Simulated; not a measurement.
**Structure relaxation of Cu2As**

These are results of an electronic-structure code, DFT PBE, scalar-relativistic, plane waves, PAW, not measurements. Cutoff 420 eV, Γ-centred k mesh, Gaussian smearing, no spin polarisation in the final step.

Cu2As was placed on the cubic Laves (C15) structure type (Fd-3m, No. 227), with As in place of Mg, at a guessed volume.

```
CELL_PARAMETERS angstrom
0.00000 3.47838 3.47838
3.47838 0.00000 3.47838
3.47838 3.47838 0.00000
ATOMIC_POSITIONS crystal
Cu 0.62500 0.62500 0.62500
Cu 0.12500 0.62500 0.62500
Cu 0.62500 0.62500 0.12500
Cu 0.62500 0.12500 0.62500
As 0.00000 0.00000 0.00000
As 0.25000 0.25000 0.25000
```

Cell and atoms relax at zero pressure; the relaxation can't lower the symmetry of the start. After a coarse first stage the cell is made exact in the group found at 0.06 Å.

Formation energies are uncorrected and refer to the elements' standard structures at the same level.

(1) Describe the relaxed structure.

(2) What are its volume, energy, density and gap?

## Answers

(1) It keeps Fd-3m (No. 227). The result has the cubic Laves (C15) structure. Conventional cell: a = 7.025 Å. Cu has 6 Cu at 2.48 Å and 6 As at 2.91 Å; As is coordinated by 12 Cu at 2.91 Å and 4 As at 3.04 Å.

```xyz
6
Lattice="0.0000 3.5124 3.5124 3.5124 0.0000 3.5124 3.5124 3.5124 0.0000" Properties=species:S:1:pos:R:3 pbc="T T T"
Cu    4.3905    4.3905    4.3905
Cu    4.3905    2.6343    2.6343
Cu    2.6343    2.6343    4.3905
Cu    2.6343    4.3905    2.6343
As    0.0000    0.0000    0.0000
As    1.7562    1.7562    1.7562
```

(2) The volume per atom is 14.44 Å³. The density is 7.74 g/cm³, the energy over the elements is 0.21 eV/atom and the gap on the 10×10×10 mesh is 0 eV (a metal).

The final run used a 10×10×10 mesh on its 6-atom cell and 0.10 eV smearing. The k mesh leaves about 4 meV/atom of noise in metals. Symmetry constrained the relaxation, so the result can be a saddle point. The steps took about 80 core-seconds in all.

Cost: 3 runs of about 1.3 core-minutes in all, on Intel Xeon Platinum 8488C (Sapphire Rapids) (shared hosts).